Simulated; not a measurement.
One start relaxed at several levels (unnamed code in 6-31G; correlated levels with the program's default frozen cores; the program runs unrestricted): [C2H]+, multiplicity 3.

```xyz
3

C      1.1466     0.0956     0.0037
C     -0.0206    -0.0137     0.0258
H     -1.1260    -0.0818    -0.0295
```
Charge +1, spin multiplicity 3.

FCI started from a stationary point reached with frozen-core CCSD(T)/6-31G. Bonds are judged by distance (1.2 times the sum of covalent radii, 1.32 for bridging hydrogen, 1.5 where pieces are held stiffly; atoms across a flat four-ring of two O, N, S or halogen bridges, and doubly bridged s-block atoms, are not joined).

The multiplicity alone is fixed; the levels may sit in different spatial states.

| level | first stationary point | lowering from it (kcal/mol) | final structure | point group | C–C bonds (Å) | C–H bonds (Å) | lowest mode (cm⁻¹) | rough cost (core-s, shared machine) |
|---|---|---|---|---|---|---|---|---|
| HF | minimum | 0.0 | same bonds | C∞v | 1.274 | 1.071 | 493 | 6 |
| r2SCAN | minimum | 0.0 | same bonds | C∞v | 1.272 | 1.085 | 521 | 30 |
| MP2 | minimum | 0.0 | same bonds | C∞v | 1.256 | 1.084 | 714 | 10 |
| CCSD(T) | minimum | 0.0 | same bonds | C∞v | 1.288 | 1.091 | 351 | 40 |
| FCI | minimum | 0.0 | same bonds | C∞v | 1.291 | 1.092 | 546 | 2000 (from a pre-relaxed start) |

No other multiplicity that converged ends lower.
HF, r2SCAN, MP2, CCSD(T): This linear structure has bending modes that are not degenerate, as happens for one component of a Π or Δ state; one real determinant describes such a state only in part.
HF: <S²> is 2.32 against 2.00 for a pure state, so the energy is that of a mixture of spin states.
r2SCAN: At the end point <S²> = 2.04.
MP2: <S²> of the reference determinant is 2.28 against 2.00 for a pure state.
CCSD(T): <S²> of the reference determinant is 2.34 against 2.00 for a pure state.
CCSD(T): The T1 diagnostic is 0.070, a warning sign for a single-reference method.
FCI: Full CI is exact only within this basis and frozen core, and gives the lowest state of the symmetry of its starting determinant.
